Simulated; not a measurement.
C2H7N, charge -1, doublet, at the geometry of the source list (a state made from the parent by changing its charge; the spin is typed, not shown lowest) (a gas-phase anion, which may not be bound at this level). Base run: B3LYP/6-31G.

The program was given this input:
Input:
```yaml
crystal:
  periodic: [false, false, false]
  atoms:
    - {symbol: C, position_ang: [1.18970000, 0.18650000, 0.13320000]}
    - {symbol: N, position_ang: [-0.00830000, 0.19880000, -0.68070000]}
    - {symbol: C, position_ang: [-1.20580000, -0.08280000, 0.08390000]}
    - {symbol: H, position_ang: [1.35830000, -0.76830000, 0.65570000]}
    - {symbol: H, position_ang: [1.10620000, 0.97390000, 0.88260000]}
    - {symbol: H, position_ang: [2.04980000, 0.39670000, -0.49920000]}
    - {symbol: H, position_ang: [0.08390000, -0.48530000, -1.42740000]}
    - {symbol: H, position_ang: [-1.17930000, -1.05360000, 0.60350000]}
    - {symbol: H, position_ang: [-2.06480000, -0.06590000, -0.58390000]}
    - {symbol: H, position_ang: [-1.32970000, 0.70000000, 0.83240000]}
basis:
  gaussian:
    orbitals: 6-31G
hamiltonian:
  xc: b3lyp
total_charge: -1
magnetization: {spin_polarized: true, initial_magnetization: 1}
```

Each row names what was changed in the base input (with any setting that the change needs).

```tsv
change	basis functions	E (Eh)
base	41	-134.96063
basis = jorge-DZP-DKH; relativity = none	80	-135.04840
basis = jorge-DZP-DKH; relativity = spin-free X2C	80	-135.10921
basis = cc-pVDZ-DK; relativity = spin-free X2C; nucleus = Gaussian	77	-135.09725
basis = x2c-TZVPall; relativity = none	135	-135.12823
basis = x2c-TZVPall; relativity = spin-free X2C	135	-135.18979
basis = cc-pVDZ-DK; relativity = none	77	-135.03534
basis = x2c-TZVPall; relativity = spin-free X2C; nucleus = Gaussian	135	-135.18978
basis = jorge-DZP-DKH; relativity = spin-free X2C; nucleus = Gaussian	80	-135.10920
basis = cc-pVDZ-DK; relativity = spin-free X2C	77	-135.09727
```

Totals shift with the method and basis; they matter in differences.

The program warned in this series: the basis is contracted for relativity, which the run leaves out.

A gas-phase anion may not be bound at this level; its values then depend on the basis.

Basis sets contracted for a relativistic Hamiltonian are a mismatch without it, so the rows without relativity aren't non-relativistic limits. No row has spin-orbit coupling; sets with core potentials leave out the core electrons.
